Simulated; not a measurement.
Molecule: CHN, net charge 0, triplet state. 
Structure (B3LYP-D3(BJ)/def2-TZVP minimum search):
```
C
N 1 1.2789
H 1 1.1100 2 120.81
```
Charge 0, spin multiplicity 3.

Basis-set convergence of Hartree-Fock and CCSD correlation energies (hartree) with the program. Cores are frozen in MP2, double hybrids, RPA and coupled cluster. Open shells: UHF or UKS. Spin-orbit coupling is left out. Non-relativistic.

| basis | functions | E(HF) | E(corr, CCSD) |
|---|---|---|---|
| cc-pVDZ | 33 | -92.75270 | -0.25600 |
| cc-pVTZ | 74 | -92.77668 | -0.30762 |
| cc-pVQZ | 140 | -92.78315 | -0.32418 |

Question: Extrapolate the correlation energy of the two largest sets (X = 3 and 4) as X^-3.

Answer: E(corr) = (64·(-0.32418) - 27·(-0.30762))/37 = -0.3363 Eh, an estimate of the basis-set limit. The largest set recovers 96.4 % of it.
